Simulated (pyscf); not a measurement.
O=Ru(=O)(=O)(OH)–F → O=Ru(=O)(=O)=O + hydrogen fluoride (HF), an elimination (singlet surface; F–Ru, H–O broken, F–H formed). Single points on ωB97X-D3(BJ)/def2-SVP structures (PySCF, gas phase). Energies in eV from the reactant's lowest minimum found.

Small-basis levels: PySCF, no dispersion term, spherical d functions. 

Problem. In single points B3LYP/LANL2DZ puts the saddle at 0.38 eV and the reaction energy at -0.45 eV. Should these be trusted to within a few kcal/mol? Compare with ωB97M-D3(BJ)/def2-TZVP.

Solution. ωB97M-D3(BJ)/def2-TZVP gives ΔE‡ = 0.29 eV and ΔE = -0.84 eV. B3LYP/LANL2DZ lies 0.09 eV over it in the barrier and 0.40 eV over it in the reaction energy, so on this step it does not hold to within 0.13 eV. ωB97M-D3(BJ)/def2-TZVP has limits of its own. This is the saddle that the search found; another between the same sides may lie lower. A restricted solution here is unstable towards spin polarisation, so biradical character is likely and single-reference numbers are less safe. In the def2 sets elements past Kr carry core potentials, without spin-orbit coupling.
